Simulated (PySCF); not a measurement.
Gas-phase reaction: t-C2H2Cl2 → 2 Cl + C2H2 (acetylene)

Method: PySCF energies (xtb for GFN2) plus ideal-gas RRHO corrections (1 bar). † marks an energy on the PBE0/def2-TZVP geometry and frequencies; other levels use their own. MP2 and CCSD(T) freeze the core. 6-31G* has spherical d functions here. Open shells (unrestricted): Cl (multiplicity 2); the rest are closed-shell singlets. GFN2 has no spin-polarisation term. Spin-orbit splitting is ignored; it lowers the true energy and changes the entropy of Cl. B3LYP is the form with VWN-RPA correlation. MP2 isn't extrapolated to the basis-set limit. CCSD(T) isn't extrapolated to the basis-set limit.

| level | ΔH°(298 K), kJ |
|---|---|
| B3LYP/6-31G* | 463 |
| CCSD(T)/def2-SVP† | ? |
| GFN2-xTB | 508 |
| MP2/def2-TZVPP† | 482 |
| PBE/def2-TZVP† | 518 |
| PBE0/def2-TZVP | ? |
| r2SCAN/def2-TZVP† | 501 |
| LDA/def2-TZVP† | ? |
| ωB97M-V/def2-TZVP† | ? |
| ωB97X-V/def2-TZVP† | 492 |

**Question.** Complete the blanks.

**Answer.** 
- CCSD(T)/def2-SVP†, ΔH°(298 K), kJ: 422
- PBE0/def2-TZVP, ΔH°(298 K), kJ: 503
- LDA/def2-TZVP†, ΔH°(298 K), kJ: 638
- ωB97M-V/def2-TZVP†, ΔH°(298 K), kJ: 487
